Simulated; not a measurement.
Isolated molecules relaxed with PBE0-D4/def2-TZVP; ΔE leaves out vibrations. CCSD(T)/CBS adds triple-zeta CCSD(T) − MP2 to the extrapolated MP2 energy (def2 sets, frozen cores). For Mg outer-core shells are correlated without core-valence functions, which leaves a few kJ/mol of doubt a bond. One conformer a species, not always the lowest.

Reaction (formal exchange of groups at a Mg–H bond): `[MgH2]` + `FCSS` → `[MgH][SH]` + `FCS`

`[MgH2]`:

Cartesian coordinates in Å:
```
Mg 0.000 0.000 0.000
H 0.705 -1.391 0.688
H -0.705 1.391 -0.688
```

`FCSS`:

```xyz
7

F     0.311    0.810    1.387
C    -0.636    0.583    0.420
S    -0.580   -1.085   -0.225
S     1.027   -1.024   -1.481
H    -1.629    0.699    0.866
H    -0.484    1.300   -0.388
H     1.992   -1.282   -0.578
```

`[MgH][SH]`:

Cartesian coordinates in Å:
```
Mg 0.229 0.743 -0.236
S 0.253 -1.139 1.079
H 0.224 2.138 -1.196
H -0.706 -1.741 0.353
```

`FCS`:

Z-matrix (Å, degrees):
```
C
S 1 1.789
F 1 1.375 2 113.1
H 1 1.090 2 110.8 3 121.5
H 1 1.092 2 106.3 3 -118.9
H 2 1.342 1 96.6 3 -76.4
```

```csv
species,MP2/def2-SVP energy (Eh)
`[MgH2]`,-200.71043
`FCSS`,-934.31511
`[MgH][SH]`,-598.30949
`FCS`,-536.78902
```

(1) Work out ΔE.

(2) What do rigid-rotor, harmonic-oscillator terms from PBE0-D4/def2-TZVP frequencies (298.15 K, 1 bar) make of the CCSD(T)/CBS value? (Estimate.)

Largest T1 diagnostic among the species: 0.012.

Answers

(1) ΔE = (-598.30949) + (-536.78902) − (-200.71043) − (-934.31511) = -0.07297 Eh = -45.8 kcal/mol. CCSD(T)/CBS gives -39.8 kcal/mol.

(2) The program gave: ΔZPE = +1.4 kcal/mol, ΔH = -38.5 kcal/mol, ΔS = 30 J/(mol·K), ΔG = -40.6 kcal/mol.

Leaving LDA and LC-ωPBE aside and taking each functional with its dispersion term where it has one, the values, not all of them listed here, spread over 6.3 kcal/mol, from PBE-QIDH to revPBE-D4. LDA lies +1.2 kcal/mol from PBE without D4. From PBE to PBE0 (25 % exact exchange), in def2-TZVPP and without D4, ΔE moves by −1.8 kcal/mol.

Wall-clock times of runs on species here (3 to 7 atoms): CCSD(T)/def2-SVP single point (4 runs), 0.35 to 1.7 s each; revPBE-D4/def2-TZVPP single point (4 runs), 0.4 to 1.8 s each; PBE0-D4/def2-TZVPP single point (4 runs), 0.41 to 2.4 s each; LC-wPBE/def2-TZVPP single point (3 runs), 0.57 to 2 s each; PBE0-D4/def2-TZVP relaxation (4 runs), 1.1 to 24 s each; PBE0-D4/def2-TZVP vibrational analysis (4 runs), 3.1 to 75 s each. They ran on 2 threads of various AMD EPYC and Arm Neoverse processors (where recorded). Some hosts were shared with other jobs. The program was a development build.
